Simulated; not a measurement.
Molecular dynamics of H2S + H4N, charge +1

Input file:

```yaml
crystal:
  periodic: [false, false, false]
  atoms:
    - { symbol: "N", position_ang: [-0.186566, -0.297078, -1.443179] }
    - { symbol: H, position_ang: [0.628234, -0.787905, -1.797797] }
    - { symbol: H, position_ang: [-0.466767, 0.487193, -2.131797] }
    - { symbol: H, position_ang: [0.072357, 0.076692, -0.427529] }
    - { symbol: H, position_ang: [-0.93059, -1.022113, -1.312081] }
    - { symbol: S, position_ang: [0.719422, 0.176971, 1.900883] }
    - { symbol: H, position_ang: [-0.259255, -0.099595, 2.795892] }
    - { symbol: H, position_ang: [0.583805, 1.475432, 2.246366] }
total_charge: 1
basis:
  gaussian: { orbitals: def2-SVP }
hamiltonian:
  xc: b3lyp
  dispersion: d4
md:
  timestep: 2.0
  n_steps: 40
  ensemble: nvt_nose_hoover
  temperature: 200.0
  initial_velocities: maxwell_boltzmann
  seed: 408041
  nose_hoover: { tau: 50.0, chain_length: 1 }
scf:
  lower_state_search: "off"
```

Run as:

```bash
$ dft run input.yaml --threads 1 --pin off --max-ram 2048MiB --backend cpu --events-out ev --progress --plain --runs-dir out
```

It goes on from the last frame of an earlier run, with new velocities.

Output, in part (step lines, the closing report, with atoms numbered from 0; the dipole of an ion depends on the origin):

```
md step     0: t =     0.00 fs  T =   200.0 K  F+E_penalty+E_count = -12412.69081899 eV  E_kin = 0.155112 eV  conserved = -12412.53570699 eV  (14 SCF iters)
[... lines left out ...]
Total energy: -12412.72693812 eV, -456.1593013274 hartree
Atom 0 at    -0.111804    -0.244886    -1.169945 Å, force    -2.428151     0.028556    -0.196084 eV/Å
Atom 1 at     0.651842    -0.448183    -1.775144 Å, force     1.337455    -0.485100    -0.705915 eV/Å
Atom 2 at    -0.686827     0.481320    -1.630753 Å, force     0.129175    -0.018773     0.195786 eV/Å
Atom 3 at     0.167117     0.036828    -0.195543 Å, force     0.495290     0.104311     0.538076 eV/Å
Atom 4 at    -0.725694    -1.074919    -1.047427 Å, force     0.393102     0.147790    -0.263031 eV/Å
Atom 5 at     0.694554     0.137105     1.788355 Å, force    -1.376205     0.120699     0.577662 eV/Å
Atom 6 at    -0.652553     0.212665     2.187257 Å, force     1.060928    -0.396730    -0.169830 eV/Å
Atom 7 at     0.625947     1.464707     1.616861 Å, force     0.388406     0.499248     0.023335 eV/Å
Dipole moment:    -0.574571    -0.027500    -1.337627 e Å
```

The steps, from the saved trajectory:

| time (fs) | T (K) | potential energy less start (eV) | conserved less start (meV/atom) |
| --- | --- | --- | --- |
| 0 | 200 | 0.000 | 0.00 |
| 2 | 242 | -0.044 | -1.50 |
| 4 | 220 | -0.016 | -0.01 |
| 6 | 255 | -0.059 | -2.03 |
| 8 | 224 | -0.033 | -1.69 |
| 10 | 142 | 0.049 | 0.62 |
| 12 | 211 | -0.032 | -2.88 |
| 14 | 163 | 0.028 | 0.11 |
| 16 | 204 | -0.015 | -1.29 |
| 18 | 237 | -0.045 | -1.83 |
| 20 | 164 | 0.026 | -0.02 |
| 22 | 182 | 0.007 | -0.58 |
| 24 | 200 | -0.021 | -2.37 |
| 26 | 142 | 0.051 | 1.07 |
| 28 | 218 | -0.034 | -2.28 |
| 30 | 209 | -0.015 | -0.78 |
| 32 | 200 | -0.006 | -0.49 |
| 34 | 241 | -0.049 | -1.93 |
| 36 | 217 | -0.017 | -0.24 |
| 38 | 229 | -0.038 | -1.52 |
| 40 | 243 | -0.043 | -0.88 |
| 42 | 251 | -0.051 | -0.99 |
| 44 | 273 | -0.069 | -1.06 |
| 46 | 265 | -0.061 | -0.70 |
| 48 | 278 | -0.081 | -1.80 |
| 50 | 266 | -0.069 | -1.37 |
| 52 | 215 | -0.023 | -0.31 |
| 54 | 262 | -0.077 | -2.32 |
| 56 | 242 | -0.056 | -1.36 |
| 58 | 245 | -0.052 | -0.45 |
| 60 | 301 | -0.118 | -3.04 |
| 62 | 247 | -0.059 | -0.49 |
| 64 | 227 | -0.051 | -1.18 |
| 66 | 229 | -0.054 | -1.11 |
| 68 | 213 | -0.051 | -1.89 |
| 70 | 180 | -0.005 | 0.86 |
| 72 | 258 | -0.105 | -3.74 |
| 74 | 196 | -0.028 | 0.09 |
| 76 | 231 | -0.076 | -2.17 |
| 78 | 221 | -0.068 | -1.83 |
| 80 | 175 | -0.036 | -1.95 |

The run went to its last step. The conserved energy stayed within 3.8 meV per atom of its start (net change -1.9 meV per atom), so there is no drift, though single steps change it by up to 37 meV in the whole system, a sign of fast motions only just resolved. The mean temperature of the second half is 19 % above the set value. A step of 2 fs is long for free X–H stretches (periods near 10 fs) and can bias their spread and the temperature. A run of 0.08 ps of so small a system gives no equilibrium averages.

The same pairs are bonded in the first frame and the last. Pairs count as bonded within 1.25 times the sum of covalent radii (0.12 Å more for H–H).

Last frame:

```xyz
8
Properties=species:S:1:pos:R:3
N -0.112 -0.245 -1.170
H 0.652 -0.448 -1.775
H -0.687 0.481 -1.631
H 0.167 0.037 -0.196
H -0.726 -1.075 -1.047
S 0.695 0.137 1.788
H -0.653 0.213 2.187
H 0.626 1.465 1.617
```

Run time: 66 s on 1 thread of Arm Neoverse N1, with other jobs on the host, peak memory 0.097 GiB.
